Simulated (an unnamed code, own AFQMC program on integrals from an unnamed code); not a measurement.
Two steps: the unnamed code writes the Fock matrix and Cholesky factors of the valence space, and afqmc projects on them the lowest state that overlaps trial and start.

```yaml
crystal:
  periodic: [false, false, false]
  atoms:
    - {symbol: C, position_ang: [-0.123154, 1.108417, -0.038704]}
    - {symbol: Y, position_ang: [0.137638, -1.184782, 0.101080]}
    - {symbol: Cl, position_ang: [2.357548, -2.003823, 0.764679]}
    - {symbol: Cl, position_ang: [-1.820082, -2.498061, -0.588861]}
    - {symbol: H, position_ang: [-1.061531, 1.451533, 0.439115]}
    - {symbol: H, position_ang: [0.702092, 1.686482, 0.416713]}
    - {symbol: H, position_ang: [-0.192501, 1.440234, -1.094021]}
basis:
  gaussian: {orbitals: def2-TZVP}
magnetization: {spin_polarized: false}
correlation: {method: ccsd_t, electrons: outside_noble_gas, hamiltonian_folder: ham}
```

```sh
$ dft run in.yaml --threads 1 --pin off --events-out ev --progress --plain --max-ram 16896MiB --backend cuda --devices 0, --max-vram 18GiB
```

Options of the walk:

```
--method phaseless --trial cisd --walkers 900 --populations 20 --least-time 60 --time-step 0.005 --steps-per-block 50 --equilibration-blocks 40 --max-blocks 4000 --target-error 0.0003 --factor-cut 1e-05 --seed 4242 --release-times 0.21,0.42,0.63,0.9 --release-step 0.03 --release-every 5 --taylor-order 6
```

Times are imaginary, in 1/Eh. The walk had a cap of 359 s. With eight or more populations the least sampling time is a fifth of least-time, and the error comes from their spread. Core potentials past Kr, no spin–orbit coupling.

Log:

```
orbitals 148  electrons 12 12  factors 1102 of 1125
reference energy -996.72958930 Eh
CCSD correlation -0.65414355 Eh in 11 cycles, weight of the determinant in the CISD state 0.7843
energy of the start -997.383725 Eh
 block  time / (1/Eh)  mean weight  energy / Eh
     1     0.250  1.0002  -997.358057
     2     0.500  1.0003  -997.371161
     3     0.750  1.0002  -997.385812
     4     1.000  0.9997  -997.392850
     5     1.250  0.9988  -997.397809
     8     2.000  1.0007  -997.405232
    11     2.750  1.0002  -997.411109
    26     6.500  1.0002  -997.413087
    41    10.250  1.0002  -997.413770
    56    14.000  1.0003  -997.417443
    66    16.500  1.0006  -997.404411
    71    17.750  0.9991  -997.409282
    86    21.500  1.0010  -997.415401
   101    25.250  0.9995  -997.411824
   116    29.000  1.0004  -997.416265
   131    32.750  1.0000  -997.411729
   146    36.500  1.0007  -997.415314
   161    40.250  1.0006  -997.408946
   176    44.000  0.9996  -997.410294
   191    47.750  0.9997  -997.406488
   201    50.250  1.0009  -997.413106
error from the spread of 20 populations
released: time / (1/Eh)  energy / Eh  error  mean overlap
  0.21  -997.412399  0.000412  0.9912
  0.42  -997.411852  0.000705  0.9943
  0.63  -997.411967  0.000722  0.9888
  0.90  -997.412066  0.000619  0.9825
energy -997.411655 +/- 0.000445 Eh
(rows thinned)
```

The run passed its tests (sampling time, drift between the halves within three errors, error under three times the target), which doesn't prove that it has relaxed, ending at its cap on processor time.

Against this walk (error 12.1 meV) on the same determinant: CCSD(T) 51.8 meV higher. The error is statistical and leaves out the bias of the constraint. Released to 0.90 1/Eh the energy moves by -11 ± 21 meV (both errors), within twice the noise.

Cautions: constraint bias not in the error; error above the target (12.1 against 8.2 meV); no spin-orbit coupling; outer-core shells of the metal frozen.

The walk took 6 min on 1 × NVIDIA H100 80GB HBM3 with 2 threads of AMD EPYC 7R13 Processor (Zen 3), with other jobs on the host (the card was shared). The log's last line is the phaseless energy.
